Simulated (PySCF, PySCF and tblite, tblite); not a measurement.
**C₅H₁₃N: conformers and averaged spectra**

Aim: find the conformers of C₅H₁₃N (`CC(C)N(C)C`), weigh them, and average their properties.

Computed with tblite 0.8.0 (tight binding) and PySCF 2.14.0 (DFT, with response routines of our own); each step states its level. Atoms count from 0 throughout.

## 1. The molecule as given

19 atoms, charge 0, multiplicity 1; geometry from: MMFF94s geometry.

Bonds of the start (Å): C0–C1 1.53, C0–H6 1.10, C0–H7 1.09, C0–H8 1.10, C1–C2 1.52, C1–H9 1.11, C1–N3 1.48, C2–H10 1.10, C2–H11 1.11, C2–H12 1.10, C4–H13 1.10, C4–H14 1.09, C4–H15 1.09, C5–H16 1.10, C5–H17 1.10, C5–H18 1.10, N3–C4 1.45, N3–C5 1.46.

## 2. GFN2-xTB relaxation, conformer 1

What the job is given:

```
{"job": {"xc": "GFN2-xTB", "basis": "xTB", "kind": "relax"}, "charge": 0, "multiplicity": 1}
C     -1.258600    -1.304500    -0.827100
C     -0.751100    -0.258100     0.165900
C     -1.177300     1.139300    -0.248100
N      0.703400    -0.428000     0.385400
C      1.541600    -0.029000    -0.724500
C      1.151200     0.218300     1.619700
H     -2.361900    -1.283200    -0.858900
H     -0.903500    -1.107900    -1.839200
H     -0.957000    -2.316700    -0.535800
H     -1.258100    -0.491500     1.127300
H     -0.801100     1.410000    -1.240900
H     -2.283500     1.193500    -0.303900
H     -0.866300     1.904500     0.475300
H      1.509300     1.051200    -0.918100
H      2.584900    -0.287200    -0.538000
H      1.260300    -0.545800    -1.640900
H      2.201700    -0.036700     1.833800
H      0.574400    -0.132400     2.484800
H      1.081700     1.313500     1.575600
```

Started as:

```
$ OMP_NUM_THREADS=1 python ens_run.py task.json out
```

This one command runs the whole study; its stages follow in the order run.

The log of the run:

```text
step      E/eV     max force
  0    -551.07523    1.036
  1    -551.10972    0.301
  2    -551.11787    0.235
  3    -551.12911    0.288
  4    -551.13790    0.232
  5    -551.14291    0.124
  6    -551.14454    0.075
  7    -551.14524    0.062
  8    -551.14568    0.043
  9    -551.14605    0.040
 10    -551.14605    0.040
 11    -551.14623    0.035
 12    -551.14668    0.038
 13    -551.14687    0.043
 14    -551.14755    0.054
 15    -551.14816    0.058
 16    -551.14883    0.053
 17    -551.14926    0.051
 18    -551.14957    0.050
 19    -551.14986    0.047
 20    -551.15025    0.046
 21    -551.15071    0.052
 22    -551.15109    0.042
 23    -551.15132    0.038
 24    -551.15146    0.031
 25    -551.15165    0.037
 26    -551.15189    0.039
 27    -551.15216    0.038
 28    -551.15238    0.029
 29    -551.15252    0.023
 30    -551.15261    0.022
 31    -551.15268    0.020
 32    -551.15277    0.021
 33    -551.15289    0.029
 34    -551.15308    0.032
 35    -551.15331    0.035
 36    -551.15351    0.029
 37    -551.15365    0.022
 38    -551.15375    0.023
 39    -551.15382    0.015
 40    -551.15387    0.014
 41    -551.15390    0.011
 42    -551.15391    0.011
 43    -551.15393    0.009
 44    -551.15394    0.008
 45    -551.15395    0.008
 46    -551.15396    0.008
 47    -551.15396    0.008
 48    -551.15397    0.006
 49    -551.15398    0.008
 50    -551.15399    0.007
 51    -551.15400    0.007
 52    -551.15401    0.005
 53    -551.15401    0.004
```

The energy fell by 0.079 eV, and the atoms moved 0.07 Å (root mean square).

## 3. Shieldings, conformer 1: PBE0/pcSseg-1 in chloroform

What the job is given:

```
{"job": {"xc": "PBE0", "basis": "pcSseg-1", "solvent": "chloroform", "kind": "nmr", "pop": true}, "charge": 0, "multiplicity": 1}
C     -1.239173    -1.304270    -0.823907
C     -0.751018    -0.248156     0.169665
C     -1.201285     1.150271    -0.276193
N      0.682500    -0.395896     0.395695
C      1.525785    -0.016423    -0.716967
C      1.142509     0.213622     1.623047
H     -2.323495    -1.371967    -0.786772
H     -0.951360    -1.053848    -1.841755
H     -0.816876    -2.272045    -0.568525
H     -1.220594    -0.464398     1.137334
H     -0.830028     1.376053    -1.273098
H     -2.287204     1.195449    -0.296293
H     -0.840802     1.910621     0.413134
H      1.576572     1.071936    -0.874531
H      2.536322    -0.376637    -0.520418
H      1.168747    -0.488385    -1.628235
H      2.166632    -0.110516     1.809702
H      0.519627    -0.121133     2.451190
H      1.133336     1.314973     1.599466
```

The log of the run:

```text
coarse grid: 14552 points
cycle   1  E = -252.6738950993  dE =  4.142e-01  |g| = 4.072e-01  |ddm| = 3.544e+00
cycle   2  E = -252.6720673739  dE =  1.828e-03  |g| = 4.271e-01  |ddm| = 8.001e-01
cycle   3  E = -252.7189281645  dE = -4.686e-02  |g| = 4.275e-02  |ddm| = 4.206e-01
cycle   4  E = -252.7191949512  dE = -2.668e-04  |g| = 2.235e-02  |ddm| = 5.029e-02
cycle   5  E = -252.7192935219  dE = -9.857e-05  |g| = 5.079e-03  |ddm| = 2.196e-02
cycle   6  E = -252.7192986152  dE = -5.093e-06  |g| = 9.237e-04  |ddm| = 4.962e-03
final grid: 136872 points
cycle   7  E = -252.7546566478  dE = -4.894e-05  |g| = 9.686e-03  |ddm| = 3.055e-02
cycle   8  E = -252.7546507398  dE =  5.908e-06  |g| = 1.084e-02  |ddm| = 1.833e-02
cycle   9  E = -252.7546810615  dE = -3.032e-05  |g| = 6.399e-04  |ddm| = 9.969e-03
cycle  10  E = -252.7546811369  dE = -7.540e-08  |g| = 2.542e-04  |ddm| = 7.242e-04
cycle  11  E = -252.7546811497  dE = -1.285e-08  |g| = 5.089e-05  |ddm| = 2.187e-04
cycle  12  E = -252.7546811502  dE = -4.493e-10  |g| = 1.985e-05  |ddm| = 5.961e-05
converged SCF energy = -252.7546811502

GIAO shielding tensors (ppm)
atom      isotropic    diamagn.    paramagn.     s11        s22        s33       span
  0 C      162.083     247.884     -85.802    135.822    159.819    190.607     54.785
  1 C      129.496     245.278    -115.782    111.130    115.994    161.364     50.235
  2 C      175.829     250.175     -74.345    162.975    175.354    189.160     26.185
  3 N      224.534     324.202     -99.668    184.114    231.158    258.331     74.217
  4 C      150.998     248.196     -97.198    126.387    141.254    185.352     58.965
  5 C      140.634     247.118    -106.484    110.840    123.896    187.168     76.328
  6 H       30.536      30.000       0.535     26.319     28.096     37.192     10.873
  7 H       30.439      31.326      -0.887     27.072     29.455     34.791      7.719
  8 H       30.662      30.717      -0.056     26.583     28.245     37.157     10.574
  9 H       28.986      33.554      -4.568     25.434     28.143     33.382      7.948
 10 H       31.026      31.930      -0.904     26.963     30.148     35.967      9.004
 11 H       31.144      30.747       0.397     26.855     28.650     37.928     11.072
 12 H       30.393      31.689      -1.296     24.920     29.690     36.568     11.648
 13 H       29.914      31.475      -1.560     25.343     28.610     35.790     10.446
 14 H       29.548      30.623      -1.075     25.090     27.002     36.552     11.462
 15 H       29.218      31.939      -2.721     24.099     28.484     35.070     10.971
 16 H       29.189      30.142      -0.953     24.898     26.432     36.238     11.340
 17 H       29.317      30.913      -1.596     25.100     26.745     36.105     11.005
 18 H       29.313      30.893      -1.580     25.023     27.785     35.130     10.107
```

Wall time 27 s (1 thread of Arm Neoverse V1, shared host); peak memory 0.88 GiB.

In short: HOMO -5.87 eV, LUMO 1.51 eV; dipole 0.78 D.

## 4. Couplings, conformer 1: B3LYP/6-31G*+pcJ-1

The job, as its differences from that of step 3:

```diff
@@ -1,2 +1,2 @@
-{"job": {"xc": "PBE0", "basis": "pcSseg-1", "solvent": "chloroform", "kind": "nmr", "pop": true}, "charge": 0, "multiplicity": 1}
+{"job": {"xc": "B3LYP", "basis": {"default": "6-31G*", "H": "pcJ-1"}, "nuclei": ["H", "F", "P", "Si", "B"], "kind": "j"}, "charge": 0, "multiplicity": 1}
 C     -1.239173    -1.304270    -0.823907
```

The log of the run:

```text
coarse grid: 14552 points
cycle   1  E = -253.0986316314  dE =  3.744e-01  |g| = 4.868e-01  |ddm| = 3.334e+00
cycle   2  E = -253.0742460045  dE =  2.439e-02  |g| = 5.777e-01  |ddm| = 1.140e+00
cycle   3  E = -253.1640438922  dE = -8.980e-02  |g| = 6.411e-02  |ddm| = 6.679e-01
cycle   4  E = -253.1647377521  dE = -6.939e-04  |g| = 3.015e-02  |ddm| = 8.162e-02
cycle   5  E = -253.1649276787  dE = -1.899e-04  |g| = 5.895e-03  |ddm| = 2.990e-02
cycle   6  E = -253.1649348014  dE = -7.123e-06  |g| = 1.518e-03  |ddm| = 6.895e-03
final grid: 136872 points
cycle   7  E = -253.1180982978  dE = -5.225e-05  |g| = 8.652e-03  |ddm| = 2.667e-02
cycle   8  E = -253.1180890807  dE =  9.217e-06  |g| = 1.044e-02  |ddm| = 1.742e-02
cycle   9  E = -253.1181180606  dE = -2.898e-05  |g| = 5.365e-04  |ddm| = 1.022e-02
cycle  10  E = -253.1181181139  dE = -5.335e-08  |g| = 2.611e-04  |ddm| = 7.407e-04
cycle  11  E = -253.1181181286  dE = -1.463e-08  |g| = 5.278e-05  |ddm| = 2.367e-04
cycle  12  E = -253.1181181291  dE = -4.981e-10  |g| = 2.139e-05  |ddm| = 6.781e-05
converged SCF energy = -253.1181181291

Indirect spin-spin couplings (Hz)
  i      j    bonds     total        FC       PSO       DSO        SD
  6 H    7 H    2    -14.197   -13.783     2.012    -2.427         -
  6 H    8 H    2    -14.043   -13.542     2.083    -2.584         -
  6 H    9 H    3      5.674     5.580    -0.048     0.142         -
  6 H   10 H    4     -0.427    -0.227     0.443    -0.643         -
  6 H   11 H    4      0.611     0.286    -0.801     1.126         -
  6 H   12 H    4     -0.418     0.046     1.054    -1.518         -
  6 H   13 H    5     -0.567    -0.172     0.921    -1.316         -
  6 H   14 H    5     -0.564    -0.104     1.068    -1.528         -
  6 H   15 H    5     -0.466    -0.179     0.687    -0.974         -
  6 H   16 H    5     -0.202     0.189     0.957    -1.349         -
  6 H   17 H    5     -0.194     0.015     0.520    -0.728         -
  6 H   18 H    5     -0.357    -0.011     0.845    -1.190         -
  7 H    8 H    2    -12.973   -12.529     1.972    -2.417         -
  7 H    9 H    3     12.446    13.339     1.774    -2.667         -
  7 H   10 H    4      0.163    -0.307    -1.132     1.602         -
  7 H   11 H    4     -0.341    -0.223     0.245    -0.363         -
  7 H   12 H    4     -0.509    -0.037     1.049    -1.520         -
  7 H   14 H    5     -0.321    -0.081     0.548    -0.788         -
  7 H   15 H    5      0.406    -0.464    -2.127     2.998         -
  7 H   16 H    5     -0.360    -0.006     0.852    -1.206         -
  7 H   17 H    5     -0.380     0.015     0.929    -1.325         -
  7 H   18 H    5     -0.331     0.006     0.761    -1.098         -
  8 H    9 H    3      2.252     2.338     0.304    -0.391         -
  8 H   10 H    4     -0.579    -0.127     1.033    -1.484         -
  8 H   12 H    4      3.089     3.619     1.307    -1.838         -
  8 H   13 H    5     -0.441    -0.041     0.940    -1.339         -
  8 H   15 H    5      0.234     0.024    -0.535     0.746         -
  8 H   16 H    5     -0.193     0.019     0.476    -0.688         -
  8 H   18 H    5     -0.369     0.026     0.933    -1.328         -
  9 H   10 H    3     12.575    13.457     1.775    -2.657         -
  9 H   11 H    3      3.825     3.772     0.060    -0.007         -
  9 H   12 H    3      3.020     3.073     0.188    -0.241         -
  9 H   13 H    4     -0.869    -0.320     1.162    -1.712         -
  9 H   14 H    4     -0.257     0.305     1.360    -1.923         -
  9 H   15 H    4     -0.681    -0.077     1.243    -1.846         -
  9 H   16 H    4      0.182     0.652     0.991    -1.461         -
  9 H   17 H    4      0.339    -0.430    -1.711     2.480         -
 10 H   11 H    2    -14.055   -13.636     1.996    -2.415         -
 10 H   12 H    2    -12.661   -12.256     1.926    -2.331         -
 10 H   13 H    5      0.714     0.115    -1.447     2.045         -
 10 H   14 H    5     -0.263     0.070     0.756    -1.089         -
 10 H   15 H    5      0.368    -0.010    -0.944     1.323         -
 10 H   16 H    5     -0.361     0.026     0.876    -1.263         -
 10 H   17 H    5     -0.428    -0.020     0.941    -1.350         -
 11 H   12 H    2    -14.315   -13.892     2.030    -2.453         -
 11 H   13 H    5     -0.481    -0.170     0.757    -1.068         -
 11 H   14 H    5     -0.764    -0.276     1.151    -1.639         -
 11 H   15 H    5     -0.353    -0.042     0.697    -1.007         -
 11 H   16 H    5     -0.499    -0.037     1.073    -1.535         -
 11 H   17 H    5     -0.248    -0.029     0.520    -0.739         -
 11 H   18 H    5     -0.349    -0.117     0.562    -0.794         -
 12 H   13 H    5      0.190    -0.101    -0.788     1.079         -
 12 H   14 H    5     -0.370    -0.010     0.783    -1.144         -
 12 H   15 H    5     -0.278     0.042     0.662    -0.982         -
 12 H   16 H    5     -0.452    -0.147     0.658    -0.963         -
 12 H   18 H    5      0.385    -0.333    -1.831     2.549         -
 13 H   14 H    2    -11.064   -10.633     1.793    -2.224         -
 13 H   15 H    2    -10.640   -10.192     1.733    -2.181         -
 13 H   16 H    4      0.520     0.692     0.374    -0.546         -
 13 H   17 H    4     -1.047    -0.464     1.192    -1.776         -
 13 H   18 H    4      0.991     0.600    -0.979     1.369         -
 14 H   15 H    2    -14.949   -14.466     1.809    -2.291         -
 14 H   16 H    4      0.229    -0.248    -1.139     1.616         -
 14 H   17 H    4      0.198     0.750     1.137    -1.690         -
 14 H   18 H    4      0.376     0.597     0.478    -0.699         -
 15 H   16 H    4      0.210     0.760     1.138    -1.688         -
 15 H   17 H    4      2.457     3.064     1.432    -2.038         -
 15 H   18 H    4     -1.067    -0.496     1.163    -1.733         -
 16 H   17 H    2    -14.669   -14.137     1.880    -2.412         -
 16 H   18 H    2    -11.142   -10.701     1.822    -2.263         -
 17 H   18 H    2    -10.715   -10.246     1.806    -2.275         -
```

Run time: 66 s. Hardware: 1 thread of Arm Neoverse V1, shared host; peak memory 1 GiB.

In short: HOMO -5.51 eV, LUMO 1.21 eV; dipole 0.49 D.

[end of part 1 of 2]
